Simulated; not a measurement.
## Rock-salt SrTe

Calculation: r²SCAN (PAW).

Settings: plane-wave cutoff 600 eV, 12×12×12 k mesh, finite displacements, force constants from a 4×4×4 q mesh, scalar-relativistic PAW data made under PBE.

Cell: relaxed at this level.

For rock-salt SrTe, the TO(Γ) frequency is 117 cm⁻¹ and the LO(Γ) frequency is 164 cm⁻¹. The zero-point energy is 0.018 eV/atom.

Spin–orbit coupling is not included.
